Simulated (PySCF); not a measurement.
PySCF input:

```python
from pyscf import gto, scf, mp, cc as ccmod

mol = gto.M(
    atom='''
    P    -0.00000000   -0.00000000   -0.98809696
    P     0.00000000    0.00000000    0.98809696
    ''',
    basis='cc-pvdz',
    charge=1,
    spin=1,
    symmetry='D2h',
    verbose=4,
)

mf = scf.UHF(mol)
mf.conv_tol = 1e-10
mf.max_cycle = 100
mf.kernel()
mp2 = mp.MP2(mf, frozen=10).run()
cc = ccmod.CCSD(mf, frozen=10)
cc.max_cycle = 100
cc.kernel()
et = cc.ccsd_t()
print(f'E(CCSD(T)) = {cc.e_tot + et:.9f}')
```

Q: Predict the final energy.

A: -681.34236 Eh (CCSD(T)/cc-pVDZ). This is the energy of the excited ²Σg⁺ state of P₂⁺: from the default guess the UHF converges with the hole in the σg orbital, whereas the ground state is ²Πu.
